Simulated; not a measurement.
For Ga2O3 (C2/m, No. 12), PBEsol (plane waves, PAW) gives:

```
Item                                         Value
----------------------------------  --------------
equilibrium volume per atom          10.56 Å³/atom
high-frequency dielectric constant            4.18
Voigt–Reuss–Hill shear modulus            72.9 GPa
enthalpy of formation               -1.931 eV/atom
```

### Question
What does r²SCAN (plane waves, PAW) give for the same quantities?

### Answer

- equilibrium volume per atom: 10.50 Å³/atom (decreases by 0.6 %)
- high-frequency dielectric constant: 3.77 (decreases by 9.8 %)
- Voigt–Reuss–Hill shear modulus: 79.9 GPa (increases by 9.6 %)
- formation enthalpy: -2.087 eV/atom (moves by -0.156 eV/atom)

Changes are worked out from the printed values.

Unless a cell is named, each level is at its own relaxed cell (PBEsol 10.56, r²SCAN 10.50 Å³/atom).

Caveats: the relaxations kept the C2/m symmetry, and phonons at Γ show no imaginary mode at either level. The program's density-functional and Hartree–Fock values are scalar-relativistic unless marked +SOC, with PAW data made under PBE.
